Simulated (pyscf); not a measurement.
Thermochemistry of product channels of HO–GaH₂ + CH₃• on the doublet surface, in kcal/mol, from ωB97M-D3(BJ)/def2-TZVP energies (ideal gas, 1 atm, RRHO with modes under 100 cm⁻¹ raised to 100, one conformer, R ln 2 for chiral ones without a real mode under 150 cm⁻¹). Structures and frequencies: ωB97X-D3(BJ)/def2-SVP in PySCF.

```csv
products,ΔE,ΔH(298 K),ΔG(600 K),ΔG(900 K)
[HO–GaH]• + CH₄,-29.6,-25.6,-24.1,-22.8
[H₃C–Ga–OH]• + H₂,-21.5,-19.8,-18.3,-18.0
```

The methyl torsion of [H₃C–Ga–OH]• came out slightly imaginary (12i cm⁻¹), so its structure is not a strict minimum. Its ΔG values still include R ln 2 for a twist of the methyl group, which a nearly free rotor should not get, and are too negative by RT ln 2.

These are energies of the channels, which say nothing of barriers. Elements up to Kr have no core potential and no relativistic terms here.
